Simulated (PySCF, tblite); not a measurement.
# C₄H₉NO: tautomers, part 3 of 4

tblite 0.8.0 and PySCF 2.14.0. Atoms count from 0.

## Step 21: Tautomers: PBE0-D3(BJ)/def2-SVPD

This step combines the energies above: geometries from PBE0-D3(BJ)/def2-SVP, zero-point and thermal terms from GFN2-xTB.

Job settings and geometry (Å):

```
{"job": {"kind": "ta", "tautomers": ["C=C(O)N(C)C"], "geom": {"xc": "PBE0", "basis": "def2-SVP", "d3": "d3bj", "grid": 1}, "level": {"xc": "PBE0", "basis": "def2-SVPD", "d3": "d3bj"}}, "charge": 0, "multiplicity": 1}
C      1.949994    -0.504239     0.070899
C      0.916613     0.567327    -0.207305
O      1.256592     1.687259    -0.541084
N     -0.403591     0.222037    -0.067147
C     -0.883895    -1.070122     0.337939
C     -1.412406     1.223518    -0.302369
H      1.885008    -0.883195     1.102168
H      2.934057    -0.046782    -0.079204
H      1.848175    -1.361351    -0.612368
H     -1.600819    -1.469125    -0.401132
H     -0.064980    -1.791076     0.430596
H     -1.406024    -1.018656     1.311338
H     -0.911038     2.157848    -0.580399
H     -2.019913     1.390665     0.604606
H     -2.091820     0.916834    -1.116833
```

Output (the driver's rows laid out field by field):

```text
tautomers, PBE0-D3(BJ)/def2-SVPD // PBE0-D3(BJ)/def2-SVP

row 1
  formula                 C4H9NO
  charge                  0
  multiplicity            1
  smiles                  CC(=O)N(C)C
  kept                    yes
  pieces                  1
  point_group             C1
  electronic              0.0
  enthalpy                0.0
  free_energy             0.0
  share_gas               1.0

row 2
  formula                 C4H9NO
  charge                  0
  multiplicity            1
  smiles                  C=C(O)N(C)C
  kept                    yes
  pieces                  1
  point_group             C1
  electronic              106.67
  enthalpy                104.17
  free_energy             105.51
  share_gas               3.277e-19
```

Run time: 17 s. Hardware: 1 thread of Arm Neoverse V1, shared host; peak memory 0.62 GiB.

Energies above the first form (kJ/mol, gas phase, 298 K for the thermal columns):

| no. | tautomer | electronic | enthalpy | free energy |
| --- | --- | --- | --- | --- |
| form 0 | CC(=O)N(C)C | 0.0 | 0.0 | 0.0 |
| form 1 | C=C(O)N(C)C | 106.7 | 104.2 | 105.5 |

Shares at 298 K in the gas phase: 0: 100 %, 1: 0 %.

## Step 22: Single point (C4H9NO): PBE0-D3(BJ)/6-31G*

Geometry: PBE0-D3(BJ)/def2-SVP.

The job, as its differences from that of step 21:

```diff
@@ -1,2 +1,2 @@
-{"job": {"kind": "ta", "tautomers": ["C=C(O)N(C)C"], "geom": {"xc": "PBE0", "basis": "def2-SVP", "d3": "d3bj", "grid": 1}, "level": {"xc": "PBE0", "basis": "def2-SVPD", "d3": "d3bj"}}, "charge": 0, "multiplicity": 1}
+{"job": {"kind": "sp", "xc": "PBE0", "basis": "6-31G*", "d3": "d3bj", "grid": 2}, "charge": 0, "multiplicity": 1}
 C      1.949994    -0.504239     0.070899
```

Log:

```text
coarse grid: 12072 points
cycle   1  E = -287.4050541210  dE =  7.452e-01  |g| = 8.302e-01  |ddm| = 3.463e+00
cycle   2  E = -286.9023492695  dE =  5.027e-01  |g| = 1.773e+00  |ddm| = 2.937e+00
cycle   3  E = -287.5436253823  dE = -6.413e-01  |g| = 1.792e-01  |ddm| = 2.292e+00
cycle   4  E = -287.5505350364  dE = -6.910e-03  |g| = 7.248e-02  |ddm| = 2.343e-01
cycle   5  E = -287.5516412897  dE = -1.106e-03  |g| = 2.148e-02  |ddm| = 6.815e-02
cycle   6  E = -287.5517388629  dE = -9.757e-05  |g| = 4.718e-03  |ddm| = 1.876e-02
cycle   7  E = -287.5517434705  dE = -4.608e-06  |g| = 1.040e-03  |ddm| = 4.745e-03
final grid: 115384 points
cycle   8  E = -287.4982903175  dE = -1.134e-05  |g| = 1.167e-02  |ddm| = 2.090e-02
cycle   9  E = -287.4982202739  dE =  7.004e-05  |g| = 2.195e-02  |ddm| = 2.881e-02
cycle  10  E = -287.4983196529  dE = -9.938e-05  |g| = 2.554e-03  |ddm| = 2.054e-02
cycle  11  E = -287.4983210893  dE = -1.436e-06  |g| = 1.220e-04  |ddm| = 2.224e-03
cycle  12  E = -287.4983210922  dE = -2.905e-09  |g| = 6.424e-05  |ddm| = 2.092e-04
converged SCF energy = -287.4983210922
```

Run time: 3.3 s. Hardware: 1 thread of Arm Neoverse V1, shared host; peak memory 0.54 GiB.

## Step 23: Single point (C₄H₉NO, C=C(O)N(C)C): PBE0-D3(BJ)/6-31G*

Geometry: PBE0-D3(BJ)/def2-SVP.

Job settings and geometry (Å):

```
{"job": {"kind": "sp", "xc": "PBE0", "basis": "6-31G*", "d3": "d3bj", "grid": 2}, "charge": 0, "multiplicity": 1}
C      1.734527     0.840756    -0.489414
C      0.949211    -0.205172    -0.144570
O      1.408635    -1.479396    -0.114263
N     -0.367608    -0.133573     0.246226
C     -1.265966    -1.224733    -0.046287
C     -0.968220     1.165265     0.354807
H      2.802246     0.684077    -0.652398
H      1.347483     1.851752    -0.587919
H      2.289893    -1.481259    -0.500426
H     -1.744240    -1.124621    -1.042041
H     -2.064684    -1.259180     0.711043
H     -0.723148    -2.175292    -0.018043
H     -0.315214     1.837077     0.931115
H     -1.926354     1.076681     0.887325
H     -1.165473     1.639002    -0.629000
```

Log:

```text
coarse grid: 12072 points
cycle   1  E = -287.4180641955  dE =  7.752e-01  |g| = 6.257e-01  |ddm| = 3.479e+00
cycle   2  E = -287.3860024490  dE =  3.206e-02  |g| = 7.581e-01  |ddm| = 1.073e+00
cycle   3  E = -287.5007549155  dE = -1.148e-01  |g| = 8.512e-02  |ddm| = 5.876e-01
cycle   4  E = -287.5022608401  dE = -1.506e-03  |g| = 2.866e-02  |ddm| = 1.093e-01
cycle   5  E = -287.5024389271  dE = -1.781e-04  |g| = 9.369e-03  |ddm| = 3.376e-02
cycle   6  E = -287.5024561842  dE = -1.726e-05  |g| = 3.022e-03  |ddm| = 9.907e-03
cycle   7  E = -287.5024582149  dE = -2.031e-06  |g| = 7.553e-04  |ddm| = 3.189e-03
final grid: 115384 points
cycle   8  E = -287.4488954259  dE = -2.933e-05  |g| = 8.897e-03  |ddm| = 2.459e-02
cycle   9  E = -287.4488844456  dE =  1.098e-05  |g| = 1.158e-02  |ddm| = 1.845e-02
cycle  10  E = -287.4489147187  dE = -3.027e-05  |g| = 1.381e-03  |ddm| = 1.028e-02
cycle  11  E = -287.4489151142  dE = -3.955e-07  |g| = 1.325e-04  |ddm| = 1.155e-03
cycle  12  E = -287.4489151165  dE = -2.298e-09  |g| = 8.897e-05  |ddm| = 2.187e-04
converged SCF energy = -287.4489151165
```

Wall time 3.2 s (1 thread of Arm Neoverse V1, shared host); peak memory 0.54 GiB.

## Step 24: Tautomers: PBE0-D3(BJ)/6-31G*

This step combines the energies above: geometries from PBE0-D3(BJ)/def2-SVP, zero-point and thermal terms from GFN2-xTB.

Job settings and geometry (Å):

```
{"job": {"kind": "ta", "tautomers": ["C=C(O)N(C)C"], "geom": {"xc": "PBE0", "basis": "def2-SVP", "d3": "d3bj", "grid": 1}, "level": {"xc": "PBE0", "basis": "6-31G*", "d3": "d3bj"}}, "charge": 0, "multiplicity": 1}
C      1.949994    -0.504239     0.070899
C      0.916613     0.567327    -0.207305
O      1.256592     1.687259    -0.541084
N     -0.403591     0.222037    -0.067147
C     -0.883895    -1.070122     0.337939
C     -1.412406     1.223518    -0.302369
H      1.885008    -0.883195     1.102168
H      2.934057    -0.046782    -0.079204
H      1.848175    -1.361351    -0.612368
H     -1.600819    -1.469125    -0.401132
H     -0.064980    -1.791076     0.430596
H     -1.406024    -1.018656     1.311338
H     -0.911038     2.157848    -0.580399
H     -2.019913     1.390665     0.604606
H     -2.091820     0.916834    -1.116833
```

Output (the driver's rows laid out field by field):

```text
tautomers, PBE0-D3(BJ)/6-31G* // PBE0-D3(BJ)/def2-SVP

row 1
  formula                 C4H9NO
  charge                  0
  multiplicity            1
  smiles                  CC(=O)N(C)C
  kept                    yes
  pieces                  1
  point_group             C1
  electronic              0.0
  enthalpy                0.0
  free_energy             0.0
  share_gas               1.0

row 2
  formula                 C4H9NO
  charge                  0
  multiplicity            1
  smiles                  C=C(O)N(C)C
  kept                    yes
  pieces                  1
  point_group             C1
  electronic              129.72
  enthalpy                127.22
  free_energy             128.56
  share_gas               3.001e-23
```

Wall time 6.6 s (1 thread of Arm Neoverse V1, shared host); peak memory 0.54 GiB.

Energies above the first form (kJ/mol, gas phase, 298 K for the thermal columns):

```
   no.     tautomer  electronic  enthalpy  free energy
form 0  CC(=O)N(C)C         0.0       0.0          0.0
form 1  C=C(O)N(C)C       129.7     127.2        128.6
```

Shares at 298 K in the gas phase: 0: 100 %, 1: 0 %.

## Step 25: Single point (C₄H₉NO): M06/def2-TZVP

Geometry: PBE0-D3(BJ)/def2-SVP.

The job, as its differences from that of step 24:

```diff
@@ -1,2 +1,2 @@
-{"job": {"kind": "ta", "tautomers": ["C=C(O)N(C)C"], "geom": {"xc": "PBE0", "basis": "def2-SVP", "d3": "d3bj", "grid": 1}, "level": {"xc": "PBE0", "basis": "6-31G*", "d3": "d3bj"}}, "charge": 0, "multiplicity": 1}
+{"job": {"kind": "sp", "xc": "M06", "basis": "def2-TZVP", "grid": 3}, "charge": 0, "multiplicity": 1}
 C      1.949994    -0.504239     0.070899
```

Log:

```text
coarse grid: 53272 points
cycle   1  E = -287.5817084233  dE =  7.857e-01  |g| = 9.047e-01  |ddm| = 2.858e+00
cycle   2  E = -287.0042878459  dE =  5.774e-01  |g| = 1.924e+00  |ddm| = 8.978e+00
cycle   3  E = -287.7344182542  dE = -7.301e-01  |g| = 2.128e-01  |ddm| = 8.322e+00
cycle   4  E = -287.7428799670  dE = -8.462e-03  |g| = 1.015e-01  |ddm| = 2.232e-01
cycle   5  E = -287.7450308887  dE = -2.151e-03  |g| = 2.544e-02  |ddm| = 7.447e-02
cycle   6  E = -287.7451500286  dE = -1.191e-04  |g| = 8.646e-03  |ddm| = 1.848e-02
cycle   7  E = -287.7451647986  dE = -1.477e-05  |g| = 1.042e-03  |ddm| = 7.587e-03
cycle   8  E = -287.7451649910  dE = -1.924e-07  |g| = 4.423e-04  |ddm| = 1.253e-03
final grid: 172728 points
cycle   9  E = -287.7451289661  dE = -7.592e-06  |g| = 1.193e-03  |ddm| = 1.639e-02
cycle  10  E = -287.7451288464  dE =  1.197e-07  |g| = 1.439e-03  |ddm| = 2.184e-03
cycle  11  E = -287.7451292382  dE = -3.918e-07  |g| = 3.646e-04  |ddm| = 1.132e-03
cycle  12  E = -287.7451292571  dE = -1.895e-08  |g| = 1.894e-04  |ddm| = 4.133e-04
cycle  13  E = -287.7451292642  dE = -7.132e-09  |g| = 2.852e-05  |ddm| = 1.715e-04
converged SCF energy = -287.7451292642
```

Run time: 29 s. Hardware: 1 thread of Arm Neoverse V1, shared host; peak memory 0.74 GiB.

## Step 26: Single point (C₄H₉NO, C=C(O)N(C)C): M06/def2-TZVP

Geometry: PBE0-D3(BJ)/def2-SVP.

Job settings and geometry (Å):

```
{"job": {"kind": "sp", "xc": "M06", "basis": "def2-TZVP", "grid": 3}, "charge": 0, "multiplicity": 1}
C      1.734527     0.840756    -0.489414
C      0.949211    -0.205172    -0.144570
O      1.408635    -1.479396    -0.114263
N     -0.367608    -0.133573     0.246226
C     -1.265966    -1.224733    -0.046287
C     -0.968220     1.165265     0.354807
H      2.802246     0.684077    -0.652398
H      1.347483     1.851752    -0.587919
H      2.289893    -1.481259    -0.500426
H     -1.744240    -1.124621    -1.042041
H     -2.064684    -1.259180     0.711043
H     -0.723148    -2.175292    -0.018043
H     -0.315214     1.837077     0.931115
H     -1.926354     1.076681     0.887325
H     -1.165473     1.639002    -0.629000
```

Log:

```text
coarse grid: 53272 points
cycle   1  E = -287.6046471702  dE =  8.061e-01  |g| = 6.986e-01  |ddm| = 2.838e+00
cycle   2  E = -287.5514063038  dE =  5.324e-02  |g| = 9.019e-01  |ddm| = 1.239e+00
cycle   3  E = -287.7009885206  dE = -1.496e-01  |g| = 9.151e-02  |ddm| = 6.766e-01
cycle   4  E = -287.7022442683  dE = -1.256e-03  |g| = 4.648e-02  |ddm| = 1.115e-01
cycle   5  E = -287.7027100569  dE = -4.658e-04  |g| = 8.380e-03  |ddm| = 4.188e-02
cycle   6  E = -287.7027211769  dE = -1.112e-05  |g| = 4.301e-03  |ddm| = 8.529e-03
cycle   7  E = -287.7027249388  dE = -3.762e-06  |g| = 8.902e-04  |ddm| = 3.872e-03
final grid: 172728 points
cycle   8  E = -287.7027576555  dE = -6.931e-06  |g| = 1.764e-03  |ddm| = 2.516e-02
cycle   9  E = -287.7027567263  dE =  9.292e-07  |g| = 2.680e-03  |ddm| = 3.512e-03
cycle  10  E = -287.7027583412  dE = -1.615e-06  |g| = 3.263e-04  |ddm| = 2.048e-03
cycle  11  E = -287.7027583629  dE = -2.172e-08  |g| = 1.258e-04  |ddm| = 4.029e-04
cycle  12  E = -287.7027583666  dE = -3.615e-09  |g| = 2.705e-05  |ddm| = 1.353e-04
converged SCF energy = -287.7027583666
```

Wall time 28 s (1 thread of Arm Neoverse V1, shared host); peak memory 0.74 GiB.

## Step 27: Tautomers: M06/def2-TZVP

This step combines the energies above: geometries from PBE0-D3(BJ)/def2-SVP, zero-point and thermal terms from GFN2-xTB.

Job settings and geometry (Å):

```
{"job": {"kind": "ta", "tautomers": ["C=C(O)N(C)C"], "geom": {"xc": "PBE0", "basis": "def2-SVP", "d3": "d3bj", "grid": 1}, "level": {"xc": "M06", "basis": "def2-TZVP", "grid": 3}}, "charge": 0, "multiplicity": 1}
C      1.949994    -0.504239     0.070899
C      0.916613     0.567327    -0.207305
O      1.256592     1.687259    -0.541084
N     -0.403591     0.222037    -0.067147
C     -0.883895    -1.070122     0.337939
C     -1.412406     1.223518    -0.302369
H      1.885008    -0.883195     1.102168
H      2.934057    -0.046782    -0.079204
H      1.848175    -1.361351    -0.612368
H     -1.600819    -1.469125    -0.401132
H     -0.064980    -1.791076     0.430596
H     -1.406024    -1.018656     1.311338
H     -0.911038     2.157848    -0.580399
H     -2.019913     1.390665     0.604606
H     -2.091820     0.916834    -1.116833
```

Output (the driver's rows laid out field by field):

```text
tautomers, M06/def2-TZVP // PBE0-D3(BJ)/def2-SVP

row 1
  formula                 C4H9NO
  charge                  0
  multiplicity            1
  smiles                  CC(=O)N(C)C
  kept                    yes
  pieces                  1
  point_group             C1
  electronic              0.0
  enthalpy                0.0
  free_energy             0.0
  share_gas               1.0

row 2
  formula                 C4H9NO
  charge                  0
  multiplicity            1
  smiles                  C=C(O)N(C)C
  kept                    yes
  pieces                  1
  point_group             C1
  electronic              111.24
  enthalpy                108.75
  free_energy             110.09
  share_gas               5.165e-20
```

Run time: 57 s. Hardware: 1 thread of Arm Neoverse V1, shared host; peak memory 0.74 GiB.

Energies above the first form (kJ/mol, gas phase, 298 K for the thermal columns):

```
   no.     tautomer  electronic  enthalpy  free energy
form 0  CC(=O)N(C)C         0.0       0.0          0.0
form 1  C=C(O)N(C)C       111.2     108.8        110.1
```

Shares at 298 K in the gas phase: 0: 100 %, 1: 0 %.

## Step 28: Single point (C₄H₉NO): wB97M-D3(BJ)/def2-TZVP

Geometry: PBE0-D3(BJ)/def2-SVP.

The job, as its differences from that of step 27:

```diff
@@ -1,2 +1,2 @@
-{"job": {"kind": "ta", "tautomers": ["C=C(O)N(C)C"], "geom": {"xc": "PBE0", "basis": "def2-SVP", "d3": "d3bj", "grid": 1}, "level": {"xc": "M06", "basis": "def2-TZVP", "grid": 3}}, "charge": 0, "multiplicity": 1}
+{"job": {"kind": "sp", "xc": "wB97M", "basis": "def2-TZVP", "d3": "d3bj", "grid": 3}, "charge": 0, "multiplicity": 1}
 C      1.949994    -0.504239     0.070899
```

Log:

```text
coarse grid: 53272 points
cycle   1  E = -287.8578439871  dE =  1.014e+00  |g| = 8.685e-01  |ddm| = 2.723e+00
cycle   2  E = -287.6984310908  dE =  1.594e-01  |g| = 1.335e+00  |ddm| = 2.490e+00
cycle   3  E = -288.0118643392  dE = -3.134e-01  |g| = 6.502e-02  |ddm| = 1.744e+00
cycle   4  E = -288.0126227638  dE = -7.584e-04  |g| = 4.590e-02  |ddm| = 9.423e-02
cycle   5  E = -288.0130439445  dE = -4.212e-04  |g| = 8.562e-03  |ddm| = 3.494e-02
cycle   6  E = -288.0130713800  dE = -2.744e-05  |g| = 3.937e-03  |ddm| = 1.803e-02
cycle   7  E = -288.0130775281  dE = -6.148e-06  |g| = 1.268e-03  |ddm| = 9.575e-03
final grid: 172728 points
cycle   8  E = -288.0130638208  dE = -7.921e-07  |g| = 9.212e-04  |ddm| = 4.510e-03
cycle   9  E = -288.0130639069  dE = -8.608e-08  |g| = 1.169e-03  |ddm| = 1.356e-03
cycle  10  E = -288.0130641437  dE = -2.368e-07  |g| = 1.584e-04  |ddm| = 9.696e-04
cycle  11  E = -288.0130641634  dE = -1.967e-08  |g| = 1.280e-04  |ddm| = 4.532e-04
cycle  12  E = -288.0130641706  dE = -7.258e-09  |g| = 1.911e-05  |ddm| = 4.808e-04
converged SCF energy = -288.0130641706
```

Wall time 30 s (1 thread of Arm Neoverse V1, shared host); peak memory 0.82 GiB.

## Step 29: Single point (C4H9NO, C=C(O)N(C)C): wB97M-D3(BJ)/def2-TZVP

Geometry: PBE0-D3(BJ)/def2-SVP.

Job settings and geometry (Å):

```
{"job": {"kind": "sp", "xc": "wB97M", "basis": "def2-TZVP", "d3": "d3bj", "grid": 3}, "charge": 0, "multiplicity": 1}
C      1.734527     0.840756    -0.489414
C      0.949211    -0.205172    -0.144570
O      1.408635    -1.479396    -0.114263
N     -0.367608    -0.133573     0.246226
C     -1.265966    -1.224733    -0.046287
C     -0.968220     1.165265     0.354807
H      2.802246     0.684077    -0.652398
H      1.347483     1.851752    -0.587919
H      2.289893    -1.481259    -0.500426
H     -1.744240    -1.124621    -1.042041
H     -2.064684    -1.259180     0.711043
H     -0.723148    -2.175292    -0.018043
H     -0.315214     1.837077     0.931115
H     -1.926354     1.076681     0.887325
H     -1.165473     1.639002    -0.629000
```

Log:

```text
coarse grid: 53272 points
cycle   1  E = -287.8994414783  dE =  1.023e+00  |g| = 6.028e-01  |ddm| = 2.723e+00
cycle   2  E = -287.9176105266  dE = -1.817e-02  |g| = 5.791e-01  |ddm| = 6.962e-01
cycle   3  E = -287.9723504121  dE = -5.474e-02  |g| = 5.633e-02  |ddm| = 3.077e-01
cycle   4  E = -287.9729210775  dE = -5.707e-04  |g| = 2.661e-02  |ddm| = 5.343e-02
cycle   5  E = -287.9730776919  dE = -1.566e-04  |g| = 6.609e-03  |ddm| = 2.684e-02
cycle   6  E = -287.9730884701  dE = -1.078e-05  |g| = 1.642e-03  |ddm| = 7.934e-03
cycle   7  E = -287.9730894226  dE = -9.525e-07  |g| = 6.671e-04  |ddm| = 2.944e-03
final grid: 172728 points
cycle   8  E = -287.9730168425  dE = -1.734e-07  |g| = 5.573e-04  |ddm| = 2.769e-03
cycle   9  E = -287.9730168610  dE = -1.850e-08  |g| = 5.986e-04  |ddm| = 9.026e-04
cycle  10  E = -287.9730169348  dE = -7.374e-08  |g| = 5.636e-05  |ddm| = 3.950e-04
cycle  11  E = -287.9730169373  dE = -2.581e-09  |g| = 4.617e-05  |ddm| = 1.936e-04
converged SCF energy = -287.9730169373
```

It took 27 s on 1 thread of Arm Neoverse V1, shared host; peak memory 0.82 GiB.

## Step 30: Tautomers: wB97M-D3(BJ)/def2-TZVP

This step combines the energies above: geometries from PBE0-D3(BJ)/def2-SVP, zero-point and thermal terms from GFN2-xTB.

Job settings and geometry (Å):

```
{"job": {"kind": "ta", "tautomers": ["C=C(O)N(C)C"], "geom": {"xc": "PBE0", "basis": "def2-SVP", "d3": "d3bj", "grid": 1}, "level": {"xc": "wB97M", "basis": "def2-TZVP", "d3": "d3bj", "grid": 3}}, "charge": 0, "multiplicity": 1}
C      1.949994    -0.504239     0.070899
C      0.916613     0.567327    -0.207305
O      1.256592     1.687259    -0.541084
N     -0.403591     0.222037    -0.067147
C     -0.883895    -1.070122     0.337939
C     -1.412406     1.223518    -0.302369
H      1.885008    -0.883195     1.102168
H      2.934057    -0.046782    -0.079204
H      1.848175    -1.361351    -0.612368
H     -1.600819    -1.469125    -0.401132
H     -0.064980    -1.791076     0.430596
H     -1.406024    -1.018656     1.311338
H     -0.911038     2.157848    -0.580399
H     -2.019913     1.390665     0.604606
H     -2.091820     0.916834    -1.116833
```

Output (the driver's rows laid out field by field):

```text
tautomers, wB97M-D3(BJ)/def2-TZVP // PBE0-D3(BJ)/def2-SVP

row 1
  formula                 C4H9NO
  charge                  0
  multiplicity            1
  smiles                  CC(=O)N(C)C
  kept                    yes
  pieces                  1
  point_group             C1
  electronic              0.0
  enthalpy                0.0
  free_energy             0.0
  share_gas               1.0

row 2
  formula                 C4H9NO
  charge                  0
  multiplicity            1
  smiles                  C=C(O)N(C)C
  kept                    yes
  pieces                  1
  point_group             C1
  electronic              105.14
  enthalpy                102.65
  free_energy             103.98
  share_gas               6.074e-19
```

Wall time 58 s (1 thread of Arm Neoverse V1, shared host); peak memory 0.82 GiB.

Energies above the first form (kJ/mol, gas phase, 298 K for the thermal columns):

```
   no.     tautomer  electronic  enthalpy  free energy
form 0  CC(=O)N(C)C         0.0       0.0          0.0
form 1  C=C(O)N(C)C       105.1     102.7        104.0
```

Shares at 298 K in the gas phase: 0: 100 %, 1: 0 %.

## Step 31: Single point (C₄H₉NO): PBE0-D3(BJ)/cc-pVDZ

Geometry: PBE0-D3(BJ)/def2-SVP.

The job, as its differences from that of step 30:

```diff
@@ -1,2 +1,2 @@
-{"job": {"kind": "ta", "tautomers": ["C=C(O)N(C)C"], "geom": {"xc": "PBE0", "basis": "def2-SVP", "d3": "d3bj", "grid": 1}, "level": {"xc": "wB97M", "basis": "def2-TZVP", "d3": "d3bj", "grid": 3}}, "charge": 0, "multiplicity": 1}
+{"job": {"kind": "sp", "xc": "PBE0", "basis": "cc-pVDZ", "d3": "d3bj", "grid": 2}, "charge": 0, "multiplicity": 1}
 C      1.949994    -0.504239     0.070899
```

Log:

```text
coarse grid: 12072 points
cycle   1  E = -287.3662705896  dE =  7.824e-01  |g| = 8.281e-01  |ddm| = 6.774e+00
cycle   2  E = -286.8409184424  dE =  5.254e-01  |g| = 1.802e+00  |ddm| = 3.276e+00
cycle   3  E = -287.5035458876  dE = -6.626e-01  |g| = 1.724e-01  |ddm| = 2.294e+00
cycle   4  E = -287.5096977310  dE = -6.152e-03  |g| = 7.735e-02  |ddm| = 3.761e-01
cycle   5  E = -287.5109710856  dE = -1.273e-03  |g| = 2.133e-02  |ddm| = 1.169e-01
cycle   6  E = -287.5110672254  dE = -9.614e-05  |g| = 5.011e-03  |ddm| = 3.391e-02
cycle   7  E = -287.5110724340  dE = -5.209e-06  |g| = 1.030e-03  |ddm| = 6.787e-03
final grid: 115384 points
cycle   8  E = -287.5195713155  dE = -1.022e-05  |g| = 1.167e-02  |ddm| = 5.391e-02
cycle   9  E = -287.5195007795  dE =  7.054e-05  |g| = 2.199e-02  |ddm| = 4.213e-02
cycle  10  E = -287.5196003828  dE = -9.960e-05  |g| = 2.648e-03  |ddm| = 2.695e-02
cycle  11  E = -287.5196019224  dE = -1.540e-06  |g| = 1.204e-04  |ddm| = 4.081e-03
cycle  12  E = -287.5196019254  dE = -2.911e-09  |g| = 6.428e-05  |ddm| = 2.858e-04
converged SCF energy = -287.5196019254
```

It took 4.7 s on 1 thread of Arm Neoverse V1, shared host; peak memory 0.56 GiB.

(Part 3 of 4 ends here.)
